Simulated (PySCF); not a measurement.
# Basis-set dependence of population analyses: trifluoroethylene

Species: trifluoroethylene, C₂HF₃.
Geometry (PBE0-D3(BJ)/def2-SVP, Å), atoms numbered from 1 in this order:
```
atom  x, y, z in Å
F1     0.991    1.461    0.147
C2     0.672    0.175    0.067
C3    -0.593   -0.214   -0.062
F4    -1.622    0.589   -0.123
F5    -0.942   -1.474   -0.141
H6     1.495   -0.538    0.113
```

PBE0 throughout (PySCF), one geometry, spherical d and f functions. Isolated species at its PBE0-D3(BJ)/def2-SVP geometry, gas phase.

Mulliken charges (e):

```
        basis  functions      F1      C2      C3      F4      F5      H6
       STO-3G         26  -0.072  -0.054  +0.176  -0.067  -0.071  +0.087
        6-31G         47  -0.297  +0.092  +0.535  -0.263  -0.272  +0.205
       6-31G*         72  -0.289  +0.037  +0.593  -0.263  -0.271  +0.192
     def2-SVP         75  -0.200  +0.074  +0.372  -0.152  -0.162  +0.068
     pcSseg-1         90  -0.259  +0.103  +0.479  -0.224  -0.231  +0.132
6-311+G(2d,p)        141  -0.252  +0.188  +0.497  -0.300  -0.283  +0.151
    def2-TZVP        161  -0.172  -0.018  +0.337  -0.140  -0.149  +0.142
```

IAO charges (e):

```json
{"basis": "STO-3G", "functions": "26", "F1": "-0.089", "C2": "-0.102", "C3": "+0.233", "F4": "-0.086", "F5": "-0.088", "H6": "+0.133"}
{"basis": "6-31G", "functions": "47", "F1": "-0.230", "C2": "+0.014", "C3": "+0.459", "F4": "-0.210", "F5": "-0.217", "H6": "+0.185"}
{"basis": "6-31G*", "functions": "72", "F1": "-0.245", "C2": "+0.026", "C3": "+0.509", "F4": "-0.225", "F5": "-0.232", "H6": "+0.167"}
{"basis": "def2-SVP", "functions": "75", "F1": "-0.245", "C2": "+0.027", "C3": "+0.507", "F4": "-0.224", "F5": "-0.231", "H6": "+0.167"}
{"basis": "pcSseg-1", "functions": "90", "F1": "-0.252", "C2": "+0.030", "C3": "+0.512", "F4": "-0.228", "F5": "-0.235", "H6": "+0.174"}
{"basis": "6-311+G(2d,p)", "functions": "141", "F1": "-0.259", "C2": "+0.031", "C3": "+0.522", "F4": "-0.233", "F5": "-0.239", "H6": "+0.179"}
{"basis": "def2-TZVP", "functions": "161", "F1": "-0.259", "C2": "+0.031", "C3": "+0.527", "F4": "-0.235", "F5": "-0.241", "H6": "+0.176"}
```

Hirshfeld charges (e):

```
        basis  functions      F1      C2      C3      F4      F5      H6
       STO-3G         26  -0.030  -0.045  +0.099  -0.024  -0.028  +0.028
        6-31G         47  -0.082  -0.005  +0.144  -0.063  -0.066  +0.072
       6-31G*         72  -0.077  -0.016  +0.139  -0.054  -0.058  +0.066
     def2-SVP         75  -0.075  -0.018  +0.143  -0.055  -0.057  +0.064
     pcSseg-1         90  -0.080  -0.013  +0.147  -0.059  -0.060  +0.066
6-311+G(2d,p)        141  -0.083  -0.010  +0.145  -0.060  -0.064  +0.072
    def2-TZVP        161  -0.081  -0.014  +0.145  -0.059  -0.061  +0.069
```

ESP-fitted charges (e):

| basis | functions | F1 | C2 | C3 | F4 | F5 | H6 |
| --- | --- | --- | --- | --- | --- | --- | --- |
| STO-3G | 26 | -0.019 | -0.229 | +0.278 | -0.061 | -0.089 | +0.120 |
| 6-31G | 47 | -0.121 | -0.191 | +0.485 | -0.161 | -0.207 | +0.196 |
| 6-31G* | 72 | -0.068 | -0.225 | +0.307 | -0.086 | -0.120 | +0.192 |
| def2-SVP | 75 | -0.083 | -0.221 | +0.361 | -0.105 | -0.145 | +0.193 |
| pcSseg-1 | 90 | -0.082 | -0.239 | +0.366 | -0.106 | -0.146 | +0.207 |
| 6-311+G(2d,p) | 141 | -0.080 | -0.227 | +0.331 | -0.094 | -0.141 | +0.211 |
| def2-TZVP | 161 | -0.075 | -0.233 | +0.331 | -0.093 | -0.137 | +0.206 |

Which scheme is steadiest as the basis changes?

Largest range over the bases for any column: Hirshfeld 0.05 e, ESP-fitted 0.21 e, IAO 0.29 e, Mulliken 0.42 e. Hirshfeld charges move least and Mulliken charges most, counted in e. Without the minimal STO-3G basis the ranges are Hirshfeld 0.01, ESP-fitted 0.18, IAO 0.07, Mulliken 0.26 e.

How much do the charges still move between the two largest bases, 6-311+G(2d,p) and def2-TZVP?

At most, over all atoms: Mulliken 0.206 e, IAO 0.006 e, Hirshfeld 0.004 e, ESP-fitted 0.007 e.

What do the same runs give for the total energy, the frontier levels and the dipole moment?

| basis | energy (Eh) | HOMO (eV) | LUMO (eV) | μ (D) |
| --- | --- | --- | --- | --- |
| STO-3G | -370.6754 | -3.48 | 4.30 | 0.50 |
| 6-31G | -375.8099 | -7.53 | 0.49 | 1.46 |
| 6-31G* | -375.9023 | -7.05 | 1.10 | 1.11 |
| def2-SVP | -375.6272 | -7.37 | 0.74 | 1.18 |
| pcSseg-1 | -375.8845 | -7.52 | 0.58 | 1.25 |
| 6-311+G(2d,p) | -376.0390 | -7.59 | 0.28 | 1.25 |
| def2-TZVP | -376.0798 | -7.49 | 0.58 | 1.19 |

The dipole is fixed by the density alone, so its range of 0.96 D shows that the density itself changes with the basis, not only its division among atoms.

Wall time of the runs with 6 atoms in the input: PBE0/STO-3G NMR shielding, 2.1 s; PBE0/6-31G NMR shielding, 4 s; PBE0/6-31G* NMR shielding, 5.5 s; PBE0/def2-SVP NMR shielding, 5.5 s; PBE0/pcSseg-1 NMR shielding, 6.8 s; PBE0/6-311+G(2d,p) NMR shielding, 12 s; PBE0/def2-TZVP NMR shielding, 15 s. They ran on one thread of Arm Neoverse N1 (where recorded). The times give a sense of scale, and aren't a controlled comparison. Some hosts were shared with other jobs, which can slow a run.
